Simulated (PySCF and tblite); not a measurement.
The numbers below are computed, except where a source is named.
C₄H₈F₂, numbered as in [CH3:1][C@@H:2]([F:3])[C@H:4]([CH3:5])[F:6].

First level. Level: B3LYP-D3(BJ)/def2-TZVP (IEF-PCM, chloroform)//PBE0-D3(BJ)/def2-SVP, thermal terms from GFN2-xTB, symmetry numbers and mirror pairs counted. Conformers within 2.5 kcal/mol (GFN2-xTB free energy) were kept, 4 at most. GIAO shieldings: WP04/pcSseg-1 (IEF-PCM, chloroform). Shifts are against TMS (¹H), TMS (¹³C), CFCl3 (¹⁹F) at the same level. Programs: PySCF with density fitting and tblite.

It gives, at 298.15 K, with 2 conformers (largest weight 70 %): ¹H: 4.48 (H2/H4, 2H), 1.41 (H1/H5, 6H) ppm. ¹³C: 96.4 (C2/C4), 18.9 (C1/C5) ppm. ¹⁹F: -208.5 (F3/F6) ppm.

Second level: PBE0-D3(BJ)/def2-SVP geometries, energies BP86-D3(BJ)/6-31+G* (IEF-PCM, cyclohexane), shieldings PBE0/pcSseg-1 (IEF-PCM, cyclohexane), on up to 4 of the same conformers.

Question: How do the averaged shifts change?

Answer: 
```json
{"signal": "H1/H5", "first": "1.41", "second": "1.35", "change (ppm)": "-0.07"}
{"signal": "H2/H4", "first": "4.48", "second": "4.38", "change (ppm)": "-0.11"}
{"signal": "C1/C5", "first": "18.9", "second": "17.4", "change (ppm)": "-1.5"}
{"signal": "C2/C4", "first": "96.4", "second": "92.5", "change (ppm)": "-3.9"}
{"signal": "F3/F6", "first": "-208.5", "second": "-212.0", "change (ppm)": "-3.5"}
```

The largest weight becomes 61 %.

Unscaled ¹⁹F shifts at such levels can be off by tens of ppm; differences between conformers or isomers are more reliable. Shifts are unscaled: against experiment ¹³C can be off by 15 ppm or more and ¹H by 0.8 ppm.

Time and hardware: of two timed runs behind this (inputs of 14 atoms), the shorter took 98 s of wall time and the longer 6.4 min, on one thread of Intel Xeon at 2.5 GHz. The hosts were shared with other jobs.
